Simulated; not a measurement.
For C (R-3m, No. 166, 8 atoms in the primitive cell, a and c given for the larger hexagonal cell; start mp-569416; flat graphite layers stacked along c in another order than in usual graphite), PBE (PAW) gives:

* **lattice constant a**: 2.467 Å
* **c axis length**: 53.367 Å

Q: What does PBE-D3(BJ) (plane waves, PAW) give for the same quantities?

A: 
- lattice constant a: 2.465 Å (hardly moves)
- lattice parameter c: 41.020 Å (drops by 23 %)

Changes are worked out from the printed values.

Unless a cell is named, each level is at its own relaxed cell (PBE 11.72, PBE-D3(BJ) 8.99 Å³/atom).

Caveats: the relaxation could not lower the start's symmetry, so the cell can be a saddle point above a distorted one (PBE, PBE-D3(BJ)). The program's density-functional and Hartree–Fock values are scalar-relativistic unless marked +SOC, with PAW data made under PBE.

A start named mp-… is a Materials Project structure, which need not be a measured phase.
